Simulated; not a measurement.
Program: an electronic-structure code. Geometries: PBE0-D4/def2-TZVP. ΔE: electronic, gas phase. CBS: MP2 limit from def2 TZ/QZ plus the TZ coupled-cluster correction, frozen cores. This one scheme is used for every species. Functionals use def2-TZVPP. B3LYP here is the variant with VWN-RPA as its local correlation; programs differ in this. Each species was taken in one conformer, which may not be the lowest.

`NCOCF` + H₂S → `FCOCS` + NH₃  (substitution at a C–N bond)

```json
{"level": "PBE-D4", "ΔE (kcal/mol)": "1.4", "difference from CCSD(T)/CBS": "0.3"}
{"level": "r2SCAN-D4", "ΔE (kcal/mol)": "1.9", "difference from CCSD(T)/CBS": "0.8"}
{"level": "PBE0-D4", "ΔE (kcal/mol)": "1.8", "difference from CCSD(T)/CBS": "0.7"}
{"level": "B3LYP-D4", "ΔE (kcal/mol)": "1.9", "difference from CCSD(T)/CBS": "0.8"}
{"level": "ωB97X-V", "ΔE (kcal/mol)": "2.2", "difference from CCSD(T)/CBS": "1.1"}
{"level": "ωB97M-V", "ΔE (kcal/mol)": "1.8", "difference from CCSD(T)/CBS": "0.7"}
{"level": "B2PLYP", "ΔE (kcal/mol)": "2.0", "difference from CCSD(T)/CBS": "0.9"}
{"level": "PBE", "ΔE (kcal/mol)": "1.7", "difference from CCSD(T)/CBS": "0.6"}
{"level": "r2SCAN", "ΔE (kcal/mol)": "1.9", "difference from CCSD(T)/CBS": "0.8"}
{"level": "PBE0", "ΔE (kcal/mol)": "2.1", "difference from CCSD(T)/CBS": "1.0"}
{"level": "B3LYP", "ΔE (kcal/mol)": "2.5", "difference from CCSD(T)/CBS": "1.4"}
{"level": "HF/def2-TZVPP", "ΔE (kcal/mol)": "3.9", "difference from CCSD(T)/CBS": "2.8"}
{"level": "MP2/def2-TZVPP", "ΔE (kcal/mol)": "1.1", "difference from CCSD(T)/CBS": "0.0"}
{"level": "SCS-MP2/def2-TZVPP", "ΔE (kcal/mol)": "1.6", "difference from CCSD(T)/CBS": "0.5"}
{"level": "CCSD/def2-TZVPP", "ΔE (kcal/mol)": "2.5", "difference from CCSD(T)/CBS": "1.4"}
{"level": "CCSD(T)/def2-TZVPP", "ΔE (kcal/mol)": "2.1", "difference from CCSD(T)/CBS": "1.0"}
{"level": "HF/def2-QZVPP", "ΔE (kcal/mol)": "3.8", "difference from CCSD(T)/CBS": "2.7"}
{"level": "MP2/def2-QZVPP", "ΔE (kcal/mol)": "0.5", "difference from CCSD(T)/CBS": "-0.6"}
{"level": "SCS-MP2/def2-QZVPP", "ΔE (kcal/mol)": "1.0", "difference from CCSD(T)/CBS": "-0.1"}
{"level": "HF/CBS(def2)", "ΔE (kcal/mol)": "3.8", "difference from CCSD(T)/CBS": "2.7"}
{"level": "MP2/CBS(def2)", "ΔE (kcal/mol)": "0.1", "difference from CCSD(T)/CBS": "-1.0"}
{"level": "CCSD/CBS(def2)", "ΔE (kcal/mol)": "1.5", "difference from CCSD(T)/CBS": "0.4"}
{"level": "CCSD(T)/CBS", "ΔE (kcal/mol)": "1.1", "difference from CCSD(T)/CBS": "0"}
```

Largest T1 diagnostic among the species: 0.012.

In def2-TZVPP, CCSD(T) changes the Hartree–Fock value by −1.9 kcal/mol (the triples alone add −0.4 kcal/mol) and MP2 changes it by −2.8 kcal/mol.

CCSD(T)/CBS has its own doubt, a few kJ/mol and more with outer-core shells, so smaller differences from it don't rank the levels.

Wall times of runs on species here (3 to 11 atoms): PBE0-D4/def2-TZVPP single point (4 runs), 0.25 to 1.9 s each; PBE-D4/def2-TZVPP single point (4 runs), 0.2 to 1.6 s each; r2SCAN-D4/def2-TZVPP single point (4 runs), 0.45 to 2.8 s each; PBE0-D4/def2-TZVP vibrational analysis (3 runs), 2.9 to 97 s each; PBE0-D4/def2-TZVP relaxation (4 runs), 0.6 to 19 s each; CCSD(T)/def2-TZVPP single point (4 runs), 0.3 to 70 s each. They ran on 2 to 4 threads of various AMD EPYC and Intel Xeon processors (where recorded). Some hosts were shared with other jobs. The program was a development build.
